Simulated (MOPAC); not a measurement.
**AlCl2 (SMILES [Cl][Al][Cl]): PM6-D3**

Aim: the vertical ionisation energy of AlCl2 at PM6-D3, from 2 runs. 

Program for the calculation: MOPAC 23.2.5.

11 further runs of the same task are left out: 1 that didn't finish, 10 set aside as unsound or not needed.

**1. The molecule**

AlCl2 has 3 atoms, charge 0, and is taken as a doublet. SMILES: `[Cl][Al][Cl]`. Geometry: optimised at PM6-D3.

Bond lengths: Cl1–Al2 2.075 Å, Al2–Cl3 2.075 Å. Angles: Cl1–Al2–Cl3 123.2°.

**2. Vibrational wavenumbers at PM6-D3**

Contents of calc.mop:

```
PM6-D3 FORCE UHF THERMO(298,398,100) THREADS=1 AUX(PRECISION=6)

[Cl][Al][Cl]
Cl     1.358897 +1     0.912334 +1     0.834752 +1
Al    -0.399232 +1     0.480362 +1    -0.179121 +1
Cl    -0.980936 +1    -1.448931 +1    -0.674210 +1
```

Started as:

```console
$ mopac calc.mop
```

calc.out (excerpt; [...] marks lines left out):

```text
MOPAC v23.2.5
PM6-D3 CALCULATION RESULTS
[...]
           Empirical Formula: Cl2 Al  =     3 atoms
      MOLECULAR POINT GROUP   :   C2v
[...]
 DIPOLE           X         Y         Z       TOTAL
 POINT-CHG.     1.216    -2.250     0.000     2.558
 HYBRID        -0.342     0.632     0.000     0.718
 SUM            0.875    -1.618     0.000     1.840
          GRADIENT NORM =   0.04603
[...]
          ZERO POINT ENERGY       2.052 KCAL/MOL
[...]
 FREQUENCY           145.30         Cl1 -- Al2         +50.0% (118.7%)      0.4%
[...]
 FREQUENCY           570.04         Cl1 -- Al2         +50.0% ( 75.3%)     69.4%
[...]
 FREQUENCY           720.23         Al2 -- Cl3         +50.0% ( 85.4%)     89.3%
[...]
   TEMP. (K)   PARTITION FUNCTION   H.O.F.    ENTHALPY  HEAT CAPACITY ENTROPY
                                   KCAL/MOL   CAL/MOLE    CAL/K/MOL  CAL/K/MOL
 298.00  VIB.     0.2186D+01                   585.2331     3.7934     3.5181
         ROT.     0.4089D+05                   888.2803     2.9808    24.0822
         INT.     0.8939D+05                  1473.5134     6.7742    27.6003
         TRA.     0.9363D+27                  1480.4672     4.9680    39.6521
         TOT.                      -60.243    2953.9806    11.7422    67.2524
 298.00  VIB.     0.2186D+01                   585.2331     3.7934     3.5181
         ROT.     0.4089D+05                   888.2803     2.9808    24.0822
[...]
           FORCE CONSTANT IN CARTESIAN COORDINATES (Millidynes/A)
    ATOM   CHEMICAL       X               Y               Z
   NUMBER   SYMBOL  FORCE CONSTANT  FORCE CONSTANT  FORCE CONSTANT
      1      Cl        3.896203        0.098306        0.000591
      2      Al        4.761741        2.906137        0.006443
      3      Cl        1.257428        2.737082        0.000591
[...]
 * JOB ENDED NORMALLY *
[...]
```

Wall time 0.16 s (1 thread of Arm Neoverse N1, shared host).

**3. The singlet cation: a single-point energy at PM6-D3**

Contents of input.mop:

```
DISP CHARGE=1 1SCF PM6-D3 THREADS=1 AUX(PRECISION=6)
energy of AlCl2

Cl     1.358897 +1     0.912334 +1     0.834752 +1
Al    -0.399232 +1     0.480362 +1    -0.179121 +1
Cl    -0.980936 +1    -1.448931 +1    -0.674210 +1
```

Started as:

```console
$ mopac input.mop
```

input.out (excerpt; [...] marks lines left out):

```text
MOPAC v23.2.5
PM6-D3 CALCULATION RESULTS
[...]
           Empirical Formula: Cl2 Al  =     3 atoms
      MOLECULAR POINT GROUP   :   C2v
[...]
     SCF FIELD WAS ACHIEVED
[...]
                              SUM =        138.19733 KCAL/MOL = FINAL HEAT OF FORMATION
          TOTAL ENERGY            =       -553.83456 EV
          ELECTRONIC ENERGY       =       -971.99214 EV
          CORE-CORE REPULSION     =        418.15758 EV
          COSMO AREA              =        111.45 SQUARE ANGSTROMS
          COSMO VOLUME            =         99.29 CUBIC ANGSTROMS
          IONIZATION POTENTIAL    =         16.451720 EV
          HOMO LUMO ENERGIES (EV) =        -16.452 -8.200
          NO. OF FILLED LEVELS    =          8
          MOLECULAR WEIGHT        =         97.8875         POINT GROUP:  C2v
[...]
                             CARTESIAN COORDINATES
   1   Cl        1.358897000     0.912334000     0.834752000
   2   Al       -0.399232000     0.480362000    -0.179121000
   3   Cl       -0.980936000    -1.448931000    -0.674210000
           Empirical Formula: Cl2 Al  =     3 atoms
      MOLECULAR POINT GROUP   :   C2v
[...]
              NET ATOMIC CHARGES AND DIPOLE CONTRIBUTIONS
  ATOM NO.   TYPE          CHARGE      No. of ELECS.   s-Pop       p-Pop       d-Pop
    1         Cl          -0.059663        7.0597     1.98987     5.06531     0.00449
    2         Al           1.119342        1.8807     0.86219     0.97887     0.03959
    3         Cl          -0.059679        7.0597     1.98987     5.06532     0.00449
 DIPOLE           X         Y         Z       TOTAL
 POINT-CHG.    -2.384     3.034    -1.051     3.999
 HYBRID        -0.570     0.726    -0.252     0.957
 SUM           -2.954     3.760    -1.303     4.956
[...]
 * JOB ENDED NORMALLY *
[...]
```

It took 0.04 s on 1 thread of Arm Neoverse N1, shared host.

**4. Outcome**

Level: PM6-D3.

| quantity | value |
| --- | --- |
| run 2, PM6-D3: heat of formation | -60.2 kcal/mol |
| run 2, PM6-D3: lowest harmonic wavenumber | 145 cm⁻¹ |
| run 2, PM6-D3: highest harmonic wavenumber | 720 cm⁻¹ |
| run 2, PM6-D3: zero-point energy | 8.6 kJ/mol |
| singlet cation: total energy | -20.35304 Eh |
| singlet cation: HOMO energy | -16.45 eV |
| singlet cation: LUMO energy | -8.20 eV |
| singlet cation: HOMO–LUMO gap | 8.25 eV |
| singlet cation: dispersion energy | -1.42 kJ/mol |
| singlet cation: heat of formation | 138.2 kcal/mol |
| vertical ionisation energy (to the singlet cation) | 8.605 eV |

**Reading.** The vertical ionisation energy comes to 8.61 eV (198 kcal/mol). Only the singlet of the ionised species was computed; a triplet could lie lower. All 3 modes (run 2, PM6-D3) are real, so the shape is a minimum at this level.
